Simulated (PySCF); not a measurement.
# C₃H₆N₂O, a complex of two parts: NMR shifts and spin-spin couplings, part 3 of 4

PySCF 2.14.0. Atoms count from 0, parts from 1.

## 9. Spin-spin couplings: 1050 fs

What the job is given:

```
{"job": {"kind": "j", "xc": "B3LYP", "basis": "pcJ-1", "nuclei": 4}, "charge": 0, "multiplicity": 1, "parts": [{"atoms": "0-5", "charge": 0, "multiplicity": 1}, {"atoms": "6-11", "charge": 0, "multiplicity": 1}]}
C     -0.672094     1.054522     2.253728
C      0.434794     0.120906     2.048448
N      1.344296    -0.588520     1.793303
H     -0.618313     1.548670     3.239154
H     -0.644677     1.834054     1.444060
H     -1.627498     0.533744     2.214736
N      2.221941     1.140588    -1.363415
C      1.161559     2.003375    -1.270429
O      0.889567     3.057098    -1.765308
H      2.671480     1.077335    -2.235484
H      2.110479     0.245805    -0.860938
H      0.458702     1.522117    -0.525167
```

With the program's defaults for keys left out, this is: B3LYP/pcJ-1 indirect spin-spin coupling, non-relativistic, gas phase.

The program printed:

```text
coarse grid: 10192 points
cycle   1  E = -302.4330489653  dE =  6.026e-01  |g| = 9.305e-01  |ddm| = 2.773e+00
cycle   2  E = -301.6362522200  dE =  7.968e-01  |g| = 2.178e+00  |ddm| = 2.492e+00
cycle   3  E = -302.5949842858  dE = -9.587e-01  |g| = 2.266e-01  |ddm| = 1.972e+00
cycle   4  E = -302.6033925987  dE = -8.408e-03  |g| = 1.180e-01  |ddm| = 1.982e-01
cycle   5  E = -302.6060106330  dE = -2.618e-03  |g| = 2.349e-02  |ddm| = 6.866e-02
cycle   6  E = -302.6061171558  dE = -1.065e-04  |g| = 8.801e-03  |ddm| = 1.842e-02
cycle   7  E = -302.6061263170  dE = -9.161e-06  |g| = 5.605e-03  |ddm| = 7.096e-03
cycle   8  E = -302.6061327822  dE = -6.465e-06  |g| = 7.849e-04  |ddm| = 3.805e-03
final grid: 99048 points
cycle   9  E = -302.6607422271  dE = -1.045e-04  |g| = 6.836e-03  |ddm| = 1.507e-02
cycle  10  E = -302.6607234463  dE =  1.878e-05  |g| = 1.180e-02  |ddm| = 9.922e-03
cycle  11  E = -302.6607498869  dE = -2.644e-05  |g| = 2.609e-03  |ddm| = 7.750e-03
cycle  12  E = -302.6607511263  dE = -1.239e-06  |g| = 7.107e-04  |ddm| = 1.980e-03
cycle  13  E = -302.6607511518  dE = -2.547e-08  |g| = 6.071e-04  |ddm| = 6.838e-04
cycle  14  E = -302.6607512280  dE = -7.624e-08  |g| = 6.219e-05  |ddm| = 3.648e-04
cycle  15  E = -302.6607512288  dE = -7.648e-10  |g| = 1.544e-05  |ddm| = 4.139e-05
converged SCF energy = -302.6607512288

Indirect spin-spin couplings (Hz)
  i      j    bonds     total        FC       PSO       DSO        SD
  0 C    1 C    1     67.583    68.882    -1.830     0.179     0.352
  0 C    2 N    2      3.952     3.536     0.451     0.072    -0.107
  0 C    3 H    1    144.606   142.895     1.037     0.511     0.163
  0 C    4 H    1    145.499   143.871     1.007     0.544     0.077
  0 C    5 H    1    142.633   140.847     1.048     0.519     0.218
  0 C    7 C   99      0.804     0.778    -0.028     0.030     0.024
  0 C   11 H   99      1.098     1.064    -0.298     0.326     0.005
  1 C    4 H    2    -10.149   -10.103     0.059    -0.105         -
  2 N    4 H    3     -1.856    -1.743    -0.300     0.187         -
  3 H    4 H    2    -17.940   -17.967     2.721    -2.694         -
  4 H    5 H    2    -17.832   -17.862     2.760    -2.730         -
  4 H    7 C   99      0.201     0.114    -0.331     0.358     0.060
  6 N    7 C    1    -11.990   -15.251     3.298    -0.091     0.054
  6 N   11 H    2    -18.087   -18.544     0.381     0.076         -
  7 C    8 O    1     26.314    14.842    13.555    -0.060    -2.023
  7 C    9 H    2     -3.119    -2.165    -0.398    -0.563     0.007
  7 C   10 H    2      2.748     4.021    -0.729    -0.444    -0.100
  7 C   11 H    1    172.385   171.577    -0.500     1.191     0.118
  8 O   11 H    2     -9.121   -11.110     1.608     0.380         -
  9 H   11 H    3     12.746    13.016     3.490    -3.760         -
 10 H   11 H    3      2.868     3.105    -0.988     0.751         -

== part 1 alone, relaxed ==
coarse grid: 5096 points
cycle   1  E = -132.6933901500  dE =  2.576e-01  |g| = 4.352e-01  |ddm| = 2.011e+00
cycle   2  E = -132.5343181550  dE =  1.591e-01  |g| = 9.607e-01  |ddm| = 1.115e+00
cycle   3  E = -132.7374621290  dE = -2.031e-01  |g| = 1.053e-01  |ddm| = 7.443e-01
cycle   4  E = -132.7399258763  dE = -2.464e-03  |g| = 3.070e-02  |ddm| = 8.446e-02
cycle   5  E = -132.7401386925  dE = -2.128e-04  |g| = 5.311e-03  |ddm| = 2.259e-02
cycle   6  E = -132.7401450598  dE = -6.367e-06  |g| = 9.537e-04  |ddm| = 4.461e-03
final grid: 49528 points
cycle   7  E = -132.7635288576  dE = -4.208e-05  |g| = 4.254e-03  |ddm| = 9.426e-03
cycle   8  E = -132.7635281774  dE =  6.802e-07  |g| = 4.506e-03  |ddm| = 5.335e-03
cycle   9  E = -132.7635328843  dE = -4.707e-06  |g| = 2.745e-04  |ddm| = 2.688e-03
cycle  10  E = -132.7635328621  dE =  2.213e-08  |g| = 4.363e-04  |ddm| = 4.827e-04
cycle  11  E = -132.7635329010  dE = -3.889e-08  |g| = 5.863e-05  |ddm| = 2.822e-04
cycle  12  E = -132.7635329018  dE = -7.882e-10  |g| = 9.495e-06  |ddm| = 4.456e-05
converged SCF energy = -132.7635329018

Indirect spin-spin couplings (Hz)
  i      j    bonds     total        FC       PSO       DSO        SD
  0 C    1 C    1     68.633    69.692    -1.652     0.183     0.410
  0 C    2 N    2      3.006     2.653     0.374     0.083    -0.104
  0 C    3 H    1    140.209   138.356     1.143     0.539     0.171
  0 C    4 H    1    140.187   138.334     1.143     0.539     0.170
  0 C    5 H    1    140.189   138.336     1.143     0.539     0.171
  1 C    4 H    2    -10.245   -10.356     0.136    -0.176     0.151
  2 N    4 H    3     -1.620    -1.479    -0.411     0.237     0.034
  3 H    4 H    2    -17.109   -17.341     3.094    -3.070     0.208
  4 H    5 H    2    -17.109   -17.340     3.094    -3.070     0.208

== part 2 alone, relaxed ==
coarse grid: 5096 points
cycle   1  E = -169.7344869532  dE =  4.890e-01  |g| = 8.569e-01  |ddm| = 1.901e+00
cycle   2  E = -168.9852269774  dE =  7.493e-01  |g| = 2.072e+00  |ddm| = 2.661e+00
cycle   3  E = -169.8664184099  dE = -8.812e-01  |g| = 2.122e-01  |ddm| = 2.241e+00
cycle   4  E = -169.8725689467  dE = -6.151e-03  |g| = 1.334e-01  |ddm| = 1.942e-01
cycle   5  E = -169.8758852680  dE = -3.316e-03  |g| = 1.640e-02  |ddm| = 6.825e-02
cycle   6  E = -169.8759359419  dE = -5.067e-05  |g| = 6.170e-03  |ddm| = 1.224e-02
cycle   7  E = -169.8759445340  dE = -8.592e-06  |g| = 1.057e-03  |ddm| = 5.439e-03
final grid: 49528 points
cycle   8  E = -169.9062682537  dE = -6.047e-05  |g| = 7.175e-03  |ddm| = 8.848e-03
cycle   9  E = -169.9062394412  dE =  2.881e-05  |g| = 1.425e-02  |ddm| = 1.145e-02
cycle  10  E = -169.9062769479  dE = -3.751e-05  |g| = 1.573e-03  |ddm| = 8.907e-03
cycle  11  E = -169.9062773834  dE = -4.355e-07  |g| = 4.012e-04  |ddm| = 1.331e-03
cycle  12  E = -169.9062774079  dE = -2.453e-08  |g| = 1.324e-04  |ddm| = 2.386e-04
cycle  13  E = -169.9062774116  dE = -3.709e-09  |g| = 1.560e-05  |ddm| = 7.969e-05
cycle  14  E = -169.9062774117  dE = -5.093e-11  |g| = 1.843e-06  |ddm| = 1.513e-05
converged SCF energy = -169.9062774117

Indirect spin-spin couplings (Hz)
  i      j    bonds     total        FC       PSO       DSO        SD
  0 N    1 C    1    -16.748   -20.142     3.464    -0.090     0.021
  0 N    5 H    2    -22.036   -22.507     0.323     0.157    -0.008
  1 C    2 O    1     24.856    13.355    13.529    -0.062    -1.966
  1 C    3 H    2     -1.976    -0.591    -0.573    -0.650    -0.163
  1 C    4 H    2      6.344     7.590    -0.487    -0.698    -0.061
  1 C    5 H    1    191.017   190.163    -0.538     1.105     0.287
  2 O    5 H    2     -7.161    -8.820     1.378     0.444    -0.162
  3 H    5 H    3     14.652    15.008     3.867    -4.205    -0.018
  4 H    5 H    3      0.929     1.140     0.242    -0.599     0.147
```

Run time: 25 s. Hardware: 1 thread of Arm Neoverse V2, shared host; peak memory 1 GiB.

In short: J(C7,H11) 172.4 Hz, J(C0,H4) 145.5 Hz, J(C0,H3) 144.6 Hz.

## 10. Nuclear shieldings: 1275 fs

What the job is given:

```
{"job": {"kind": "nmr", "xc": "PBE0", "basis": "pcSseg-1", "pop": false}, "charge": 0, "multiplicity": 1, "parts": [{"atoms": "0-5", "charge": 0, "multiplicity": 1}, {"atoms": "6-11", "charge": 0, "multiplicity": 1}]}
C     -1.205758     0.266092     2.545960
C      0.085889    -0.239337     2.273413
N      1.174914    -0.515391     2.149787
H     -1.453499     1.045315     1.826644
H     -1.944624    -0.412027     2.576214
H     -1.141105     0.884259     3.483568
N      2.338085     2.216640    -0.161685
C      1.338181     3.078860    -0.152960
O      1.089824     3.821372    -1.060624
H      2.837527     2.388301    -1.079161
H      2.556370     1.551333     0.594708
H      0.680923     2.977568     0.629016
```

With the program's defaults for keys left out, this is: GIAO PBE0/pcSseg-1 NMR shielding, non-relativistic, gas phase.

The program printed:

```text
coarse grid: 10192 points
cycle   1  E = -302.0424876916  dE =  9.259e-01  |g| = 8.782e-01  |ddm| = 2.991e+00
cycle   2  E = -301.4553235473  dE =  5.872e-01  |g| = 1.901e+00  |ddm| = 2.416e+00
cycle   3  E = -302.1968892465  dE = -7.416e-01  |g| = 1.836e-01  |ddm| = 1.864e+00
cycle   4  E = -302.2022546897  dE = -5.365e-03  |g| = 1.037e-01  |ddm| = 1.787e-01
cycle   5  E = -302.2040097714  dE = -1.755e-03  |g| = 4.201e-02  |ddm| = 7.281e-02
cycle   6  E = -302.2043635696  dE = -3.538e-04  |g| = 1.236e-02  |ddm| = 3.008e-02
cycle   7  E = -302.2043930862  dE = -2.952e-05  |g| = 3.189e-03  |ddm| = 8.681e-03
cycle   8  E = -302.2043952472  dE = -2.161e-06  |g| = 5.950e-04  |ddm| = 2.603e-03
final grid: 99048 points
cycle   9  E = -302.2458550691  dE = -1.345e-05  |g| = 1.183e-02  |ddm| = 1.959e-02
cycle  10  E = -302.2457858111  dE =  6.926e-05  |g| = 2.259e-02  |ddm| = 2.040e-02
cycle  11  E = -302.2458812980  dE = -9.549e-05  |g| = 1.928e-03  |ddm| = 1.471e-02
cycle  12  E = -302.2458821072  dE = -8.092e-07  |g| = 1.487e-04  |ddm| = 1.419e-03
cycle  13  E = -302.2458821084  dE = -1.194e-09  |g| = 1.471e-04  |ddm| = 1.910e-04
cycle  14  E = -302.2458821125  dE = -4.097e-09  |g| = 4.850e-05  |ddm| = 1.105e-04
cycle  15  E = -302.2458821130  dE = -4.701e-10  |g| = 1.401e-05  |ddm| = 3.261e-05
converged SCF energy = -302.2458821130

GIAO shielding tensors (ppm)
atom      isotropic    diamagn.    paramagn.     s11        s22        s33       span
  0 C      191.656     250.831     -59.175    183.223    184.797    206.947     23.724
  1 C       67.420     263.364    -195.944    -46.405    -43.282    291.947    338.351
  2 N      -21.954     342.210    -364.165   -195.439   -182.662    312.238    507.677
  3 H       29.888      33.064      -3.176     24.894     28.387     36.384     11.490
  4 H       32.429      30.807       1.623     27.442     29.433     40.414     12.972
  5 H       28.804      24.231       4.573     24.313     26.732     35.367     11.054
  6 N      135.753     322.669    -186.916     26.678    139.359    241.220    214.542
  7 C       26.610     254.224    -227.614    -65.091     35.107    109.814    174.906
  8 O      -82.730     396.140    -478.870   -363.295   -184.081    299.185    662.480
  9 H       24.864      29.166      -4.302     21.685     22.427     30.479      8.793
 10 H       24.733      32.721      -7.987     20.902     23.471     29.827      8.925
 11 H       24.769      35.041     -10.272     21.779     24.964     27.562      5.783
```

Run time: 7.2 s. Hardware: 1 thread of Arm Neoverse V2, shared host; peak memory 0.64 GiB.

In short: δ C7 160.3, C1 119.5, C0 -4.7, N2 289.7, H10 6.98, H11 6.95 ppm.

## 11. J couplings: 1275 fs

The job, as its differences from that of step 10:

```diff
@@ -1,2 +1,2 @@
-{"job": {"kind": "nmr", "xc": "PBE0", "basis": "pcSseg-1", "pop": false}, "charge": 0, "multiplicity": 1, "parts": [{"atoms": "0-5", "charge": 0, "multiplicity": 1}, {"atoms": "6-11", "charge": 0, "multiplicity": 1}]}
+{"job": {"kind": "j", "xc": "B3LYP", "basis": "pcJ-1", "nuclei": 4}, "charge": 0, "multiplicity": 1, "parts": [{"atoms": "0-5", "charge": 0, "multiplicity": 1}, {"atoms": "6-11", "charge": 0, "multiplicity": 1}]}
 C     -1.205758     0.266092     2.545960
```

Method: B3LYP/pcJ-1 indirect spin-spin coupling, non-relativistic, gas phase.

The program printed:

```text
coarse grid: 10192 points
cycle   1  E = -302.4110637270  dE =  8.807e-01  |g| = 9.514e-01  |ddm| = 2.788e+00
cycle   2  E = -301.5463277340  dE =  8.647e-01  |g| = 2.230e+00  |ddm| = 2.956e+00
cycle   3  E = -302.5785929854  dE = -1.032e+00  |g| = 2.607e-01  |ddm| = 2.455e+00
cycle   4  E = -302.5884003569  dE = -9.807e-03  |g| = 1.639e-01  |ddm| = 2.599e-01
cycle   5  E = -302.5925737873  dE = -4.173e-03  |g| = 6.863e-02  |ddm| = 1.114e-01
cycle   6  E = -302.5935099812  dE = -9.362e-04  |g| = 1.898e-02  |ddm| = 4.698e-02
cycle   7  E = -302.5935779211  dE = -6.794e-05  |g| = 5.034e-03  |ddm| = 1.312e-02
cycle   8  E = -302.5935832885  dE = -5.367e-06  |g| = 8.305e-04  |ddm| = 3.767e-03
final grid: 99048 points
cycle   9  E = -302.6480399707  dE = -1.080e-04  |g| = 7.548e-03  |ddm| = 1.400e-02
cycle  10  E = -302.6480152005  dE =  2.477e-05  |g| = 1.364e-02  |ddm| = 1.164e-02
cycle  11  E = -302.6480497736  dE = -3.457e-05  |g| = 2.287e-03  |ddm| = 9.015e-03
cycle  12  E = -302.6480507698  dE = -9.961e-07  |g| = 4.325e-04  |ddm| = 1.839e-03
cycle  13  E = -302.6480507979  dE = -2.813e-08  |g| = 1.775e-04  |ddm| = 2.885e-04
cycle  14  E = -302.6480508037  dE = -5.763e-09  |g| = 5.864e-05  |ddm| = 1.150e-04
cycle  15  E = -302.6480508043  dE = -6.377e-10  |g| = 2.187e-05  |ddm| = 4.593e-05
converged SCF energy = -302.6480508043

Indirect spin-spin couplings (Hz)
  i      j    bonds     total        FC       PSO       DSO        SD
  0 C    1 C    1     75.357    76.532    -1.735     0.201     0.359
  0 C    2 N    2      2.220     1.896     0.322     0.084    -0.081
  1 C    2 N    1    -25.931   -20.041     0.195     0.001    -6.086
  1 C    3 H    2    -10.682   -10.800     0.125    -0.148     0.141
  1 C    4 H    2     -6.454    -6.526     0.231    -0.325     0.167
  1 C    5 H    2    -11.084   -11.177     0.095    -0.109     0.107
  2 N    3 H    3     -1.817    -1.693    -0.382     0.231     0.028
  2 N    4 H    3     -1.702    -1.491    -0.557     0.278     0.068
  2 N    5 H    3     -1.685    -1.632    -0.279     0.208     0.019
  2 N    6 N   99      0.229     0.234    -0.009     0.006    -0.002
  2 N   10 H   99      0.205     0.218     0.134    -0.195     0.049
  6 N    7 C    1    -15.730   -19.413     3.772    -0.094     0.005
  6 N    8 O    2      1.271     2.409    -2.378    -0.031     1.270
  6 N    9 H    1    -89.990   -87.319    -2.218    -0.309    -0.145
  6 N   10 H    1   -106.714  -104.168    -1.924    -0.291    -0.330
  6 N   11 H    2    -18.831   -19.408     0.398     0.197    -0.017
  7 C   10 H    2      6.401     7.594    -0.507    -0.686         -
  8 O   10 H    3     -1.652    -2.718     0.581     0.485         -
  9 H   10 H    2     19.198    18.732     6.642    -6.176         -
 10 H   11 H    3      0.568     0.944     0.421    -0.797         -

== part 2 alone, relaxed ==
coarse grid: 5096 points
cycle   1  E = -169.7344869532  dE =  4.890e-01  |g| = 8.569e-01  |ddm| = 1.901e+00
cycle   2  E = -168.9852269774  dE =  7.493e-01  |g| = 2.072e+00  |ddm| = 2.661e+00
cycle   3  E = -169.8664184099  dE = -8.812e-01  |g| = 2.122e-01  |ddm| = 2.241e+00
cycle   4  E = -169.8725689467  dE = -6.151e-03  |g| = 1.334e-01  |ddm| = 1.942e-01
cycle   5  E = -169.8758852680  dE = -3.316e-03  |g| = 1.640e-02  |ddm| = 6.825e-02
cycle   6  E = -169.8759359419  dE = -5.067e-05  |g| = 6.170e-03  |ddm| = 1.224e-02
cycle   7  E = -169.8759445340  dE = -8.592e-06  |g| = 1.057e-03  |ddm| = 5.439e-03
final grid: 49528 points
cycle   8  E = -169.9062682537  dE = -6.047e-05  |g| = 7.175e-03  |ddm| = 8.848e-03
cycle   9  E = -169.9062394412  dE =  2.881e-05  |g| = 1.425e-02  |ddm| = 1.145e-02
cycle  10  E = -169.9062769479  dE = -3.751e-05  |g| = 1.573e-03  |ddm| = 8.907e-03
cycle  11  E = -169.9062773834  dE = -4.355e-07  |g| = 4.012e-04  |ddm| = 1.331e-03
cycle  12  E = -169.9062774079  dE = -2.453e-08  |g| = 1.324e-04  |ddm| = 2.386e-04
cycle  13  E = -169.9062774116  dE = -3.709e-09  |g| = 1.560e-05  |ddm| = 7.969e-05
cycle  14  E = -169.9062774117  dE = -5.093e-11  |g| = 1.843e-06  |ddm| = 1.513e-05
converged SCF energy = -169.9062774117

Indirect spin-spin couplings (Hz)
  i      j    bonds     total        FC       PSO       DSO        SD
  0 N    1 C    1    -16.751   -20.146     3.464    -0.090     0.021
  0 N    2 O    2      0.133     1.940    -2.854    -0.030     1.076
  0 N    3 H    1    -93.322   -90.453    -2.283    -0.286    -0.299
  0 N    4 H    1    -95.912   -92.804    -2.474    -0.271    -0.363
  0 N    5 H    2    -22.026   -22.497     0.323     0.157    -0.008
  1 C    4 H    2      6.341     7.588    -0.487    -0.698    -0.061
  2 O    4 H    3     -0.932    -2.489     0.920     0.502     0.136
  3 H    4 H    2      6.273     5.610     6.838    -6.169    -0.008
  4 H    5 H    3      0.936     1.147     0.242    -0.599     0.147
```

It took 25 s on 1 thread of Arm Neoverse V2, shared host; peak memory 0.88 GiB.

In short: J(N6,H10) -106.7 Hz, J(N6,H9) -90.0 Hz, J(C0,C1) 75.4 Hz.

## 12. NMR shieldings: 1500 fs

What the job is given:

```
{"job": {"kind": "nmr", "xc": "PBE0", "basis": "pcSseg-1", "pop": false}, "charge": 0, "multiplicity": 1, "parts": [{"atoms": "0-5", "charge": 0, "multiplicity": 1}, {"atoms": "6-11", "charge": 0, "multiplicity": 1}]}
C     -1.443628     1.079421     2.452358
C     -0.544043     0.320422     1.597893
N      0.065501    -0.442961     0.982855
H     -2.286119     1.504733     1.904314
H     -1.674403     0.523265     3.393782
H     -1.137333     1.996497     2.957943
N      2.880239     2.754644    -0.305634
C      1.447723     2.730813    -0.266046
O      0.801646     3.442810    -0.961481
H      3.225265     3.699343    -0.513141
H      3.470811     2.145838     0.160017
H      1.141431     1.937409     0.292275
```

Level: GIAO PBE0/pcSseg-1 NMR shielding, non-relativistic, gas phase.

The program printed:

```text
coarse grid: 10192 points
cycle   1  E = -302.0431394730  dE =  7.155e-01  |g| = 8.560e-01  |ddm| = 2.983e+00
cycle   2  E = -301.5468698192  dE =  4.963e-01  |g| = 1.791e+00  |ddm| = 1.923e+00
cycle   3  E = -302.1883546421  dE = -6.415e-01  |g| = 1.796e-01  |ddm| = 1.407e+00
cycle   4  E = -302.1940734844  dE = -5.719e-03  |g| = 7.975e-02  |ddm| = 1.491e-01
cycle   5  E = -302.1952974770  dE = -1.224e-03  |g| = 1.947e-02  |ddm| = 5.349e-02
cycle   6  E = -302.1953709148  dE = -7.344e-05  |g| = 7.763e-03  |ddm| = 1.563e-02
cycle   7  E = -302.1953804001  dE = -9.485e-06  |g| = 3.750e-03  |ddm| = 6.058e-03
cycle   8  E = -302.1953833204  dE = -2.920e-06  |g| = 5.019e-04  |ddm| = 2.654e-03
final grid: 99048 points
cycle   9  E = -302.2383349947  dE = -9.086e-06  |g| = 1.194e-02  |ddm| = 1.868e-02
cycle  10  E = -302.2382657142  dE =  6.928e-05  |g| = 2.268e-02  |ddm| = 1.980e-02
cycle  11  E = -302.2383614758  dE = -9.576e-05  |g| = 1.986e-03  |ddm| = 1.414e-02
cycle  12  E = -302.2383623428  dE = -8.670e-07  |g| = 1.473e-04  |ddm| = 1.455e-03
cycle  13  E = -302.2383623469  dE = -4.101e-09  |g| = 7.632e-05  |ddm| = 1.537e-04
cycle  14  E = -302.2383623478  dE = -8.656e-10  |g| = 4.773e-05  |ddm| = 7.513e-05
cycle  15  E = -302.2383623482  dE = -4.555e-10  |g| = 1.313e-05  |ddm| = 3.229e-05
converged SCF energy = -302.2383623482

GIAO shielding tensors (ppm)
atom      isotropic    diamagn.    paramagn.     s11        s22        s33       span
  0 C      186.524     245.499     -58.975    172.764    175.274    211.533     38.770
  1 C       64.261     263.593    -199.331    -50.962    -45.500    289.246    340.208
  2 N      -45.721     340.196    -385.918   -225.941   -217.182    305.959    531.900
  3 H       29.525      28.432       1.093     24.861     27.036     36.679     11.818
  4 H       28.797      24.628       4.169     23.804     26.663     35.923     12.119
  5 H       29.750      27.161       2.589     25.697     27.158     36.394     10.697
  6 N      140.878     317.225    -176.347     11.569    154.573    256.493    244.924
  7 C       20.076     255.493    -235.417    -70.073     29.744    100.556    170.629
  8 O     -132.293     397.082    -529.375   -474.938   -265.091    343.151    818.089
  9 H       27.067      25.622       1.446     22.853     24.335     34.015     11.162
 10 H       27.216      33.463      -6.247     24.569     25.165     31.913      7.344
 11 H       23.939      37.873     -13.934     20.151     22.123     29.544      9.393
```

Wall time 7.4 s (1 thread of Arm Neoverse V2, shared host); peak memory 0.64 GiB.

In short: δ C7 166.8, C1 122.7, C0 0.4, N2 313.5, H11 7.78, H9 4.65 ppm.

(Part 3 of 4 ends here.)
